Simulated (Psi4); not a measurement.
# Si2NH6 (SMILES [SiH2]N[SiH3]): UM06-2X/cc-pVDZ

Aim: the vertical ionisation energy of Si2NH6 at UM06-2X/cc-pVDZ, from 2 runs. 

The calculation is run with Psi4 1.11.

2 further runs of the same task are left out: 2 set aside as unsound or not needed. Runs told in other sessions of the task aren't counted.

### Step 1. The structure to begin with

Si2NH6 has 9 atoms, charge 0, and is taken as a doublet. SMILES: `[SiH2]N[SiH3]`. The shape is that of a PBE0-D4/def2-TZVP optimisation. This is one conformer, not always the lowest.

Bond lengths: Si1–N2 1.730 Å, N2–Si3 1.731 Å, Si1–H4 1.491 Å, Si1–H5 1.494 Å, N2–H6 1.011 Å, Si3–H7 1.488 Å, Si3–H8 1.483 Å, Si3–H9 1.488 Å. Some angles: Si1–N2–Si3 128.1°, Si1–N2–H6 115.1°, Si3–N2–H6 116.2°, N2–Si1–H4 107.7°, N2–Si1–H5 108.7°, N2–Si3–H7 111.1°, N2–Si3–H8 107.0°, N2–Si3–H9 112.0°, H4–Si1–H5 110.7°, H7–Si3–H8 109.8°.

### Step 2. A single-point energy at UM06-2X/cc-pVDZ

input.inp

```
memory 2.2 GB

molecule geom {
  0 2
  Si    -2.26937210     1.74856358    -1.79221626
  N      0.37208707     1.18259061     0.04762110
  Si     1.15594547    -1.55052029     1.66333693
  H     -3.05474228    -0.70297812    -2.93757926
  H     -1.59285015     3.61580197    -3.80005026
  H      1.44393973     2.71988281     0.41989714
  H      3.74657101    -2.41223540     0.99286211
  H     -0.71469442    -3.50241840     0.92313121
  H      1.08016745    -1.18618109     4.45106091
  units bohr
  symmetry c1
  no_reorient
  no_com
}

set reference uks
set puream true
set e_convergence 1e-09
set d_convergence 1e-08
set scf_type pk
set dft_radial_points 99
set dft_spherical_points 590
set maxiter 100

energy_value, wavefunction = energy("m06-2x/cc-pVDZ", return_wfn=True)
oeprop(wavefunction, "DIPOLE", "MULLIKEN_CHARGES", "MAYER_INDICES")
```

The run is started by

```bash
$ psi4 input.inp input.out -n 1
```

input.out:

```text
[...]
  Running in c1 symmetry.
[...]
  Nuclear repulsion =  147.533691585617134
[...]
  Multiplicity = 2
[...]
  Nalpha       = 21
  Nbeta        = 20
[...]
    Number of basis functions: 80
[...]
   @UKS iter   1:  -637.08386083935318   -3.59599e-01   7.23999e-03 ADIIS/DIIS
[...]
   @UKS iter  12:  -637.23784002110710   -1.01181e-11   7.70705e-09 DIIS
[...]
   @S^2 Observed:                7.529729096E-01
[...]
    Orbital Energies [Eh]
    ---------------------
    Alpha Occupied:
       1A    -67.040174     2A    -67.039119     3A    -14.747688
       4A     -5.569384     5A     -5.567236     6A     -3.878725
       7A     -3.878334     8A     -3.877394     9A     -3.876989
      10A     -3.874495    11A     -3.873556    12A     -0.956809
      13A     -0.630209    14A     -0.607315    15A     -0.508355
      16A     -0.446665    17A     -0.427146    18A     -0.404545
      19A     -0.392224    20A     -0.355181    21A     -0.229575
    Alpha Virtual:
      22A      0.043741    23A      0.087321    24A      0.098935
      25A      0.110581    26A      0.123019    27A      0.133327
[...]
  @UKS Final Energy:  -637.23784002110710
   => Energetics <=
    Nuclear Repulsion Energy =            147.5336915856171345
    One-Electron Energy =               -1173.8236012615266191
    Two-Electron Energy =                 413.2743295575188540
    DFT Exchange-Correlation Energy =     -24.2222599027164165
    Empirical Dispersion Energy =           0.0000000000000000
    VV10 Nonlocal Energy =                  0.0000000000000000
    Total Energy =                       -637.2378400211071039
  UHF NO Occupations:
  HONO-2 :   19  A 1.9998529
  HONO-1 :   20  A 1.9988329
[...]
 Multipole Moments:
 ------------------------------------------------------------------------------------
     Multipole            Electronic (a.u.)      Nuclear  (a.u.)        Total (a.u.)
 ------------------------------------------------------------------------------------
 L = 1.  Multiply by 2.5417464519 to convert [e a0] to [Debye]
 Dipole X            :         12.3181068          -12.0749720            0.2431349
 Dipole Y            :         -9.3315012            9.5826121            0.2511109
 Dipole Z            :          1.5977128           -1.4216411            0.1760718
 Magnitude           :                                                    0.3913726
[...]
  Mulliken Charges: (a.u.)
   Center  Symbol    Alpha    Beta     Spin     Total
       1    SI     7.28487  6.48361  0.80126  0.23152
       2     N     3.75842  3.64861  0.10981 -0.40704
       3    SI     6.80214  6.80882 -0.00667  0.38904
       4     H     0.54971  0.50911  0.04060 -0.05882
       5     H     0.55650  0.50647  0.05003 -0.06297
       6     H     0.42944  0.43363 -0.00419  0.13692
       7     H     0.54258  0.53603  0.00655 -0.07861
       8     H     0.53454  0.53413  0.00041 -0.06867
       9     H     0.54180  0.53959  0.00222 -0.08139
   Total alpha = 21.00000, Total beta = 20.00000, Total charge = -0.00000
[...]
```

It took 40 s on 1 thread of Intel Xeon 6975P-C (Granite Rapids), shared host; peak memory 1.3 GiB.

### Step 3. The singlet cation: energy and gradient at M06-2X/cc-pVDZ

h6nsi2.dat

```
memory 2200 mb

molecule mol {
  1 1
  Si    -2.26937210     1.74856358    -1.79221626
  N      0.37208707     1.18259061     0.04762110
  Si     1.15594547    -1.55052029     1.66333693
  H     -3.05474228    -0.70297812    -2.93757926
  H     -1.59285015     3.61580197    -3.80005026
  H      1.44393973     2.71988281     0.41989714
  H      3.74657101    -2.41223540     0.99286211
  H     -0.71469442    -3.50241840     0.92313121
  H      1.08016745    -1.18618109     4.45106091
  units bohr
  symmetry c1
  no_reorient
  no_com
}

set basis cc-pVDZ
set puream true
set e_convergence 1e-09
set d_convergence 1e-08
set scf_type pk
set dft_radial_points 99
set dft_spherical_points 590

gradient("m06-2x")
print_variables()
```

The run is started by

```bash
$ psi4 -n 1 h6nsi2.dat h6nsi2.out
```

h6nsi2.out (excerpt; [...] marks lines left out):

```text
[...]
  Running in c1 symmetry.
[...]
  Nuclear repulsion =  147.533691585617134
[...]
  Multiplicity = 1
[...]
  Nalpha       = 20
  Nbeta        = 20
[...]
    Number of basis functions: 80
[...]
   @RKS iter   1:  -636.80916635908125   -8.49040e-02   6.80103e-03 ADIIS/DIIS
[...]
   @RKS iter  12:  -636.96105602975820   -1.70530e-12   2.50853e-09 DIIS
[...]
  @RKS Final Energy:  -636.96105602975820
   => Energetics <=
    Nuclear Repulsion Energy =            147.5336915856171345
    One-Electron Energy =               -1164.6953313087735751
    Two-Electron Energy =                 404.2746189782743613
    DFT Exchange-Correlation Energy =     -24.0740352848761354
    Empirical Dispersion Energy =           0.0000000000000000
    VV10 Nonlocal Energy =                  0.0000000000000000
    Total Energy =                       -636.9610560297581969
[...]
 Multipole Moments:
 ------------------------------------------------------------------------------------
     Multipole            Electronic (a.u.)      Nuclear  (a.u.)        Total (a.u.)
 ------------------------------------------------------------------------------------
 L = 1.  Multiply by 2.5417464519 to convert [e a0] to [Debye]
 Dipole X            :         10.7543906          -12.0749720           -1.3205814
 Dipole Y            :         -8.1039384            9.5826121            1.4786737
 Dipole Z            :          0.6061615           -1.4216411           -0.8154796
 Magnitude           :                                                    2.1436926
[...]
  -Total Gradient:
     Atom            X                  Y                   Z
    ------   -----------------  -----------------  -----------------
       1       -0.061608593881     0.025456918048     0.020376121130
       2        0.049258638263    -0.035247686020     0.030516717716
       3       -0.014032924650     0.051373837411    -0.034069825483
       4        0.015701668041    -0.002663591825    -0.012908416099
       5        0.013498464983    -0.012397809777    -0.012565814046
       6       -0.008302161420    -0.011851542415    -0.002140577618
       7        0.001044606746    -0.005993124762     0.004871609442
       8        0.002507873040    -0.003429472772     0.003276693619
       9        0.002021884941    -0.005227646452     0.002702943679
[...]
```

Run time: 42 s. Hardware: 1 thread of Intel Xeon 6975P-C (Granite Rapids), shared host; peak memory 1.3 GiB.

### Step 4. Outcome

Level: UM06-2X/cc-pVDZ.

| quantity | value |
| --- | --- |
| doublet Si2NH6: total energy | -637.23784 Eh |
| doublet Si2NH6: dipole moment | 0.99 D |
| doublet Si2NH6: HOMO energy (highest over α and β) | -6.25 eV |
| doublet Si2NH6: LUMO energy (lowest over α and β) | -1.09 eV |
| doublet Si2NH6: ⟨S²⟩ | 0.753 |
| singlet cation: total energy | -636.96106 Eh |
| singlet cation: HOMO energy | -14.65 eV |
| singlet cation: LUMO energy | -8.69 eV |
| singlet cation: HOMO–LUMO gap | 5.95 eV |
| singlet cation: largest force on an atom | 3.584 eV/Å |
| vertical ionisation energy (to the singlet cation) | 7.532 eV |

In words: The vertical ionisation energy comes to 7.53 eV (174 kcal/mol). Mulliken charges (doublet Si2NH6) run from -0.41 on N2 to +0.39 on Si3; they depend strongly on the basis.
